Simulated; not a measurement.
Reaction: CH6Ge (methylgermane, SMILES [CH3][GeH3]) → GeH3 (SMILES [GeH3], doublet) + CH3 (SMILES [CH3], doublet) (the C-Ge bond breaks)
Each species at its own B3LYP-D3(BJ)/def2-TZVP minimum.

Total energies in hartree. UHF or UKS for unpaired electrons; spin-orbit terms are left out. Correlated methods leave the cores frozen (noble-gas shells, and filled d and f shells in the p block). No relativity.

```csv
species,HF/cc-pVTZ,CCSD(T)/cc-pVTZ,HF/cc-pVQZ,CCSD(T)/cc-pVQZ,CCSDT(Q)/cc-pVTZ
1: CH6Ge (SMILES [GeH3][CH3]),-2116.77560,-2117.13856,-2116.78215,-2117.16193,-2117.13982
"2: GeH3 (SMILES [GeH3], doublet)",-2077.10825,-2077.24865,-2077.11207,-2077.25871,-2077.24943
"3: CH3 (SMILES [CH3], doublet)",-39.57748,-39.76098,-39.58026,-39.77245,-39.76156
```

Work out the bond dissociation energy (enthalpy at 298 K, B3LYP-D3(BJ) rigid-rotor harmonic-oscillator terms) in kJ/mol: take Hartree-Fock from cc-pVQZ, extrapolate the CCSD(T) correlation energy as X^-3 (X = 3, 4), and add CCSDT(Q) - CCSD(T) in cc-pVTZ. The further terms named in the bracket sum to -0.00694 hartree. 1 hartree = 2625.5 kJ/mol.


Species 1: correlation (64·(-0.37978) - 27·(-0.36296))/37 = -0.39205; step -0.00126; E1 = -2116.78215 + (-0.39205) + (-0.00126) = -2117.17546
Species 2: correlation (64·(-0.14664) - 27·(-0.14040))/37 = -0.15119; step -0.00078; E2 = -2077.11207 + (-0.15119) + (-0.00078) = -2077.26404
Species 3: correlation (64·(-0.19219) - 27·(-0.18350))/37 = -0.19853; step -0.00058; E3 = -39.58026 + (-0.19853) + (-0.00058) = -39.77937
-1·E1 +1·E2 +1·E3 -0.00694 = 0.12511 hartree = 328.5 kJ/mol.
